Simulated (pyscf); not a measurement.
PySCF, gas phase, ωB97X-D3(BJ)/def2-SVP geometries.

H₂N–BH–OH + H₂ → H₂B–OH + NH₃
Surface: singlet. Broken: B–N, H–H. Formed: B–H, H–N. Give ΔE‡ and ΔE from ωB97M-D3(BJ)/def2-TZVP, relative to the separated reactants.

ΔE‡ = 47.2 kcal/mol, ΔE = +24.0 kcal/mol. Zero-point energy shifts the barrier by +2.6 kcal/mol. It is a four-centre exchange, with an imaginary mode of 1519i cm⁻¹. On the product side the descent ends in an adduct with a B–N contact, 13.1 kcal/mol under the separated species and 36.8 kcal/mol under the saddle at ωB97X-D3(BJ)/def2-TZVP. What is counted as broken (B–N) persists as a longer contact in the product adduct; parting that adduct is a step of its own. At the saddle there is also a short B–H contact that neither side keeps. This is the saddle that the search found; another between the same sides may lie lower.
